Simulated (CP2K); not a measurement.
# HOF (hypofluorous acid) at PBE0-D4/TZVP-MOLOPT-PBE0-GTH (core potential, admm exchange PBEX, admm type ADMM2, ngrids 4), part 2 of 2

CP2K 2026.2. Earlier steps stand in the parts before.

**3. The distorted shape**

job.inp reads:

```
&GLOBAL
  PROJECT_NAME job
  RUN_TYPE ENERGY_FORCE
  PRINT_LEVEL MEDIUM
&END GLOBAL
&FORCE_EVAL
  METHOD QS
  &DFT
    BASIS_SET_FILE_NAME BASIS_MOLOPT_UZH
    BASIS_SET_FILE_NAME BASIS_ADMM_UZH
    POTENTIAL_FILE_NAME POTENTIAL_UZH
    CHARGE 0
    MULTIPLICITY 1
    # Quickstep
    &QS
      METHOD GAPW
      EPS_DEFAULT 1.0E-10
    &END QS
    &MGRID
      CUTOFF 250
      REL_CUTOFF 60
      NGRIDS 4
    &END MGRID
    &POISSON
      PERIODIC NONE
      POISSON_SOLVER ANALYTIC
    &END POISSON
    &SCF
      SCF_GUESS ATOMIC
      EPS_SCF 1.0E-07
      MAX_SCF 80
      ADDED_MOS 5
      &DIAGONALIZATION
        ALGORITHM STANDARD
      &END DIAGONALIZATION
      &MIXING
        METHOD DIRECT_P_MIXING
        ALPHA 0.4
      &END MIXING
    &END SCF
    &XC
      &XC_FUNCTIONAL
        &HYB_GGA_XC_PBEH
        &END HYB_GGA_XC_PBEH
      &END XC_FUNCTIONAL
      &HF
        FRACTION 0.25
        &SCREENING
          EPS_SCHWARZ 1.0E-09
          SCREEN_ON_INITIAL_P F
        &END SCREENING
        &INTERACTION_POTENTIAL
          POTENTIAL_TYPE COULOMB
        &END INTERACTION_POTENTIAL
        &MEMORY
          MAX_MEMORY 1050
        &END MEMORY
      &END HF
      &VDW_POTENTIAL
        POTENTIAL_TYPE PAIR_POTENTIAL
        &PAIR_POTENTIAL
          TYPE DFTD4
          REFERENCE_FUNCTIONAL PBE0
        &END PAIR_POTENTIAL
      &END VDW_POTENTIAL
    &END XC
    &AUXILIARY_DENSITY_MATRIX_METHOD
      ADMM_TYPE ADMM2
      EXCH_CORRECTION_FUNC PBEX
    &END AUXILIARY_DENSITY_MATRIX_METHOD
    &LOCALIZE
      METHOD CRAZY
      OPERATOR BERRY
      EPS_LOCALIZATION 1.0E-5
      # extra output
      &PRINT
        &WANNIER_CENTERS
          IONS+CENTERS T
          FILENAME =centres.xyz
        &END WANNIER_CENTERS
        &WANNIER_SPREADS
          FILENAME =spreads.txt
        &END WANNIER_SPREADS
      &END PRINT
    &END LOCALIZE
    # extra output
    &PRINT
      &MOMENTS
        PERIODIC F
        REFERENCE COM
        MAX_MOMENT 2
      &END MOMENTS
      &MO ON
        ENERGIES T
        OCCUPATION_NUMBERS T
        NDIGITS 6
        &EACH
          QS_SCF 0
        &END EACH
        ADD_LAST NUMERIC
      &END MO
      &HIRSHFELD OFF
      &END HIRSHFELD
      &EEQ_CHARGES ON
      &END EEQ_CHARGES
      &OVERLAP_CONDITION ON
      &END OVERLAP_CONDITION
    &END PRINT
  &END DFT
  # atoms, cell and kinds
  &SUBSYS
    # vacuum box
    &CELL
      ABC [angstrom] 8.5 9.6 8.2
      PERIODIC NONE
    &END CELL
    &COORD
      UNIT bohr
      O      0.9881510    -0.4003385     0.5027484
      F     -0.3837883     1.9506150     0.0599950
      H     -0.3752429    -1.5428102    -0.2812990
    &END COORD
    &TOPOLOGY
      &CENTER_COORDINATES
      &END CENTER_COORDINATES
    &END TOPOLOGY
    &KIND O
      BASIS_SET ORB TZVP-MOLOPT-PBE0-GTH-q6
      BASIS_SET AUX_FIT admm-dzp-q6
      POTENTIAL GTH-PBE0-q6
    &END KIND
    &KIND F
      BASIS_SET ORB TZVP-MOLOPT-PBE0-GTH-q7
      BASIS_SET AUX_FIT admm-dzp-q7
      POTENTIAL GTH-PBE0-q7
    &END KIND
    &KIND H
      BASIS_SET ORB TZVP-MOLOPT-PBE0-GTH-q1
      BASIS_SET AUX_FIT admm-dzp-q1
      POTENTIAL GTH-PBE0-q1
    &END KIND
  &END SUBSYS
  &PRINT
    &FORCES ON
    &END FORCES
  &END PRINT
&END FORCE_EVAL
```

Run with:

```sh
$ OMP_NUM_THREADS=1 cp2k.psmp job.inp > job.out
```

Log:

```text
CP2K| version string:                                       CP2K version 2026.2
 CP2K| Input file name                                                   job.inp

 GLOBAL| Basis set file name                                    BASIS_MOLOPT_UZH
 GLOBAL| Potential file name                                       POTENTIAL_UZH
 GLOBAL| Coordinate file name                                      __STD_INPUT__
 GLOBAL| Method name                                                        CP2K
 GLOBAL| Project name                                                        job
 GLOBAL| Run type                                                   ENERGY_FORCE
 GLOBAL| FFT library                                                       FFTW3
 GLOBAL| Diagonalization library                                       ScaLAPACK
 GLOBAL| Global print level                                               MEDIUM
 GLOBAL| Total number of message passing processes                             1
 GLOBAL| Number of threads for this process                                    1
 GLOBAL| CPU model name                                                  UNKNOWN

 CELL| Volume [angstrom^3]:                                           669.120000
 CELL| Vector a [angstrom]:       8.500     0.000     0.000   |a| =     8.500000
 CELL| Vector b [angstrom]:       0.000     9.600     0.000   |b| =     9.600000
 CELL| Vector c [angstrom]:       0.000     0.000     8.200   |c| =     8.200000
 CELL| Angle (b,c), alpha [degree]:                                    90.000000
 CELL| Angle (a,c), beta  [degree]:                                    90.000000
 CELL| Angle (a,b), gamma [degree]:                                    90.000000
 CELL| Numerically orthorhombic:                                             YES
 CELL| Periodicity                                                          NONE

 GENERATE|  Preliminary Number of Bonds generated:                             0
 GENERATE|  Achieved consistency in connectivity generation.

 DFT| Spin restricted Kohn-Sham (RKS) calculation                            RKS
 DFT| Multiplicity                                                             1
 DFT| Number of spin states                                                    1
 DFT| Charge                                                                   0
 DFT| Self-interaction correction (SIC)                                       NO
 DFT| Cutoffs: density                                              1.000000E-10
 DFT|          gradient                                             1.000000E-10
 DFT|          tau                                                  1.000000E-10
 DFT|          cutoff_smoothing_range                               0.000000E+00
 DFT| XC density smoothing                                                  NONE
 DFT| XC derivatives                                                          PW

 FUNCTIONAL| HYB_GGA_XC_PBEH:
 FUNCTIONAL| {scale=1.000, spin-unpolarized}

 vdW POTENTIAL|                                                   Pair Potential
 vdW POTENTIAL|          DFT-D4(Version 4.0)
 vdW POTENTIAL|          see
 vdW POTENTIAL|          E. Caldeweyher et al, PCCP 22: 8499 (2020)
 vdW POTENTIAL|          E. Caldeweyher et al, JCP 150: 154122 (2019)
 vdW POTENTIAL|          E. Caldeweyher et al, JCP 147: 034112 (2017)

 QS| Method:                                                                GAPW
 QS| Density plane wave grid type                        NON-SPHERICAL FULLSPACE
 QS| Number of grid levels:                                                    4
 QS| Density cutoff [a.u.]:                                                125.0
 QS| Multi grid cutoff [a.u.]: 1) grid level                               125.0
 QS|                           2) grid level                                41.7
 QS|                           3) grid level                                13.9
 QS|                           4) grid level                                 4.6
 QS| Grid level progression factor:                                          3.0
 QS| Relative density cutoff [a.u.]:                                        30.0
 QS| Interaction thresholds: eps_pgf_orb:                                1.0E-05
 QS|                         eps_filter_matrix:                          0.0E+00
 QS|                         eps_core_charge:                            1.0E-12
 QS|                         eps_rho_gspace:                             1.0E-10
 QS|                         eps_rho_rspace:                             1.0E-10
 QS|                         eps_gvg_rspace:                             1.0E-05
 QS|                         eps_ppl:                                    1.0E-02
 QS|                         eps_ppnl:                                   1.0E-07
 QS| GAPW|      One center basis from orbital basis primitives
 QS| GAPW|                   eps_fit:                                    1.0E-04
 QS| GAPW|                   eps_iso:                                    1.0E-12
 QS| GAPW|                   eps_svd:                                    1.0E-08
 QS| GAPW|                   eps_cpc:                                    1.0E-10
 QS| GAPW|   atom-r-grid: quadrature:                                     GC_LOG
 QS| GAPW|      atom-s-grid:  max l :                                          4
 QS| GAPW|      max_l_rho0 :                                                   2

 ADMM| Specific ADMM type specified                                        ADMM2
 ADMM| Density matrix purification method                                   NONE
[... 233 lines left out ...]
  Step     Update method      Time    Convergence         Total energy    Change
[... 20 lines left out ...]
  *** SCF run converged in    17 steps ***
[... 10 lines left out ...]
  Core Hamiltonian energy:                                     29.97180856161759
  Hartree energy:                                              41.51929565776052
  Exchange-correlation energy:                                 -5.18796380245999
  Hartree-Fock Exchange energy:                                -1.74124151915996
  Dispersion energy:                                           -0.00031154086359
[... 1 line left out ...]
  GAPW| Exc from hard and soft atomic rho1:                    -1.35758660625015
  GAPW| local Eh = 1 center integrals:                          4.30346820331202

  Total energy:                                               -40.65765602459857

 MO| EIGENVALUES AND OCCUPATION NUMBERS
 MO|
 MO|  Index      Eigenvalue [a.u.]        Eigenvalue [eV]             Occupation
 MO|      1              -1.288850             -35.071398               2.000000
 MO|      2              -1.015792             -27.641093               2.000000
 MO|      3              -0.576234             -15.680129               2.000000
[... 8 lines of this table left out ...]
 MO|     12               0.322663               8.780114               0.000000
 MO| Sum:                                                              14.000000
 MO| E(Fermi):           -0.337092 a.u.         -9.172742 eV
 MO| Band gap:            0.247082 a.u.          6.723436 eV

 !-----------------------------------------------------------------------------!
                     Mulliken Population Analysis

 #  Atom  Element  Kind  Atomic population                           Net charge
       1     O        1          6.118781                             -0.118781
       2     F        2          7.161518                             -0.161518
       3     H        3          0.719701                              0.280299
 # Total charge                             14.000000                  0.000000

 !-----------------------------------------------------------------------------!
 EEQ| Molecular solver time[s]                                             0.000

 EEQ Charges (Parametrization 2019 (Molecules))

 #     Atom  Element     Kind            Atomic Charge
          1      O          1                  -0.2184
          2      F          2                  -0.0707
          3      H          3                   0.2891

 ELECTRIC/MAGNETIC MOMENTS
  Reference Point [Bohr]              7.95523631      9.67494117      7.88433383
  Charges
    Electronic=    -14.00000000    Core=    14.00000000    Total=     0.00000000
  Dipoles are based on the traditional operator.
  Dipole moment [Debye]
    X= -0.8941461E+00 Y= -0.1742206E+01 Z= -0.6124119E+00  Total=      2.0517865
  Quadrupole moment [Debye*Angstrom]
                XX= -0.11035944E+02         XY=  0.11617769E+01         XZ=  0.37663241E+00
                YY= -0.84199246E+01         YZ=  0.88307773E+00         ZZ= -0.11295111E+02

 LOCALIZE| The spread relative to a set of orbitals is computed
 LOCALIZE| Orbitals to be localized: All orbitals
 LOCALIZE| If fractional occupation, fully occupied MOs are those
           within occupation tolerance of       0.00000001
 LOCALIZE| Spread defined by the Berry phase operator
 LOCALIZE| Optimal unitary transformation generated by Crazy angle algorithm
 LOCALIZE| maximum angle:       0.20000000
 LOCALIZE| scaling:       1.00000000
 LOCALIZE| use diag:F

 LOCALIZATION| Spin    1 The first      7 occupied orbitals are localized,
               with energies from    -1.288850 to    -0.337092 [a.u.].

 LOCALIZATION| Computing localization properties for OCCUPIED ORBITALS. Spin:  1
    Spread Functional     sum_in -w_i ln(|z_in|^2)    sum_in w_i(1-|z_in|^2)
                          sum_in w_i(1-|z_in|^2)/n
    Initial Spread (Berry) :                24.8561392671       22.5600398766
                                             3.2228628395
 CRAZY|   Iter            value        gradient   Max. eval       limit
 CRAZY|      1 463.327979892983      0.1313E+03  0.7853E+00  0.2000E+00
 CRAZY|      2 417.951399822015      0.6504E+02  0.6269E+00  0.2000E+00
 CRAZY|      3 409.962205295856      0.1119E+02  0.3598E+00  0.2000E+00
[... 938 lines of this table left out ...]
 CRAZY|    942 409.002978417506      0.9995E-05  0.2685E-06  0.2000E+00
    Localization  for spin   1 converged in    942 iterations
    Spread Functional     sum_in -w_i ln(|z_in|^2)    sum_in w_i(1-|z_in|^2)
                          sum_in w_i(1-|z_in|^2)/n
    Total Spread (Berry) :                  10.7756295226       10.3601664716
                                             1.4800237817

 ENERGY| Total FORCE_EVAL ( QS ) energy [hartree]            -40.657656024598580

 FORCES| Atomic forces [hartree/bohr]
 FORCES|   Atom     x               y               z               |f|
 FORCES|      1 -4.17998027E-02 -1.25103448E-02 -2.16891519E-02   4.87252660E-02
 FORCES|      2  8.83954934E-03 -8.34682369E-03  3.11464231E-03   1.25502229E-02
 FORCES|      3  3.26756593E-02  2.08031400E-02  1.81237911E-02   4.27661215E-02
 FORCES| Sum    -2.84594102E-04 -5.40284725E-05 -4.50718485E-04
 FORCES| Total atomic force                                       5.35779835E-04

 MEMORY| Estimated peak process memory [MiB]                                 413

 -------------------------------------------------------------------------------
 ----                             MULTIGRID INFO                            ----
 -------------------------------------------------------------------------------
 count for grid        1:          27616          cutoff [a.u.]          125.00
 count for grid        2:           5424          cutoff [a.u.]           41.67
 count for grid        3:           1400          cutoff [a.u.]           13.89
 count for grid        4:             44          cutoff [a.u.]            4.63
 total gridlevel count  :          34484

 -------------------------------------------------------------------------------
 -                                                                             -
 -                                T I M I N G                                  -
 -                                                                             -
 -------------------------------------------------------------------------------
 SUBROUTINE                       CALLS  ASD         SELF TIME        TOTAL TIME
                                MAXIMUM       AVERAGE  MAXIMUM  AVERAGE  MAXIMUM
 CP2K                                 1  1.0    0.015    0.015   13.196   13.196
 qs_forces                            1  2.0    0.000    0.000   12.884   12.884
 qs_energies                          1  3.0    0.000    0.000   12.141   12.141
 rebuild_ks_matrix                   18  6.8    0.000    0.000   11.876   11.876
 qs_ks_build_kohn_sham_matrix        18  7.8    0.002    0.002   11.876   11.876
 scf_env_do_scf                       1  4.0    0.000    0.000   11.734   11.734
 scf_env_do_scf_inner_loop           17  5.0    0.001    0.001   11.734   11.734
 qs_ks_update_qs_env                 17  6.0    0.000    0.000   11.136   11.136
 qs_vxc_create                       36  8.8    0.001    0.001    8.762    8.762
 xc_vxc_pw_create                    36  9.8    0.101    0.101    8.762    8.762
 xc_rho_set_and_dset_create          36 10.8    0.065    0.065    6.441    6.441
 xc_functional_eval                 342 11.0    0.001    0.001    5.258    5.258
 fft_wrap_pw1pw2                    612 11.7    0.008    0.008    5.098    5.098
 fft_wrap_pw1pw2_130                396 12.9    0.047    0.047    4.939    4.939
 fft3d_s                            613 13.6    3.139    3.139    3.146    3.146
 -------------------------------------------------------------------------------

 -------------------------------------------------------------------------------
```

It also wrote centres.xyz:

```text
10
 Particles+Wannier centers. Iteration:1_0
  O         4.6129995046        4.4802494872        4.3074500073
  F         3.8870004954        5.7243204979        4.0731549990
  H         3.8915225264        3.8756795021        3.8925499927
  X         4.0353723077       -3.6962320407       -3.9650360145
  X        -3.8993191221        4.4503038648       -3.5668967977
  X         3.6246078459       -3.9472105059       -4.0367590460
  X         4.1970054231       -4.4185632227       -4.0280921014
  X        -3.6318583972        4.5028937063       -4.0939645211
  X         3.9169392068       -3.8487244744        3.7900287650
  X         4.2402126643        4.1597362616        4.0925712720
```

Wall time 14 s (1 thread of Arm Neoverse V2, shared host); peak memory 0.4 GiB.

Atomic charges (e):

| atom | Mulliken |
| --- | --- |
| O1 | -0.119 |
| F2 | -0.162 |
| H3 | +0.280 |

**4. Results**

This closing draws on all 2 parts.

At PBE0-D4/TZVP-MOLOPT-PBE0-GTH (core potential, admm exchange PBEX, admm type ADMM2, ngrids 4):

```
                                 quantity         value
                first shape: total energy  -40.66024 Eh
               first shape: dipole moment        1.97 D
                 first shape: HOMO energy      -8.99 eV
                 first shape: LUMO energy      -1.61 eV
               first shape: HOMO–LUMO gap       7.39 eV
           first shape: dispersion energy  -0.81 kJ/mol
    first shape: largest force on an atom    0.840 eV/Å
            distorted shape: total energy  -40.65766 Eh
           distorted shape: dipole moment        2.05 D
             distorted shape: HOMO energy      -9.17 eV
             distorted shape: LUMO energy      -2.45 eV
           distorted shape: HOMO–LUMO gap       6.72 eV
       distorted shape: dispersion energy  -0.82 kJ/mol
distorted shape: largest force on an atom    2.506 eV/Å
   energy change with the atoms displaced      0.070 eV
```

With the atoms displaced the energy rises by 0.07 eV (6.8 kJ/mol). The largest force (first shape) is 0.84 eV/Å: the shape isn't a stationary point for this species at this level.
